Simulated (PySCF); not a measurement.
CHO, charge +1, multiplicity 1. Atoms are numbered in the order given.

```xyz
3

C      0.0000     0.0000     0.5143
O      0.0000     0.0000    -0.5871
H      0.0000     0.0000     1.6108
```
Charge +1, spin multiplicity 1.

Geometry optimised at B3LYP-D3(BJ)/def2-TZVPD. The isomer is the one that the SMILES or the coordinates give; other isomers of the formula were not compared.

Computed with M06-2X/def2-TZVPD (PySCF).

ESP charges are fitted to the potential on shells at 1.4 to 2.0 van der Waals radii. Atomic charges (e):

| atom | meta-Löwdin | IAO | ESP fit |
|---|---|---|---|
| C1 | 0.58 | 0.58 | 0.51 |
| O2 | 0.10 | 0.07 | 0.12 |
| H3 | 0.31 | 0.35 | 0.37 |
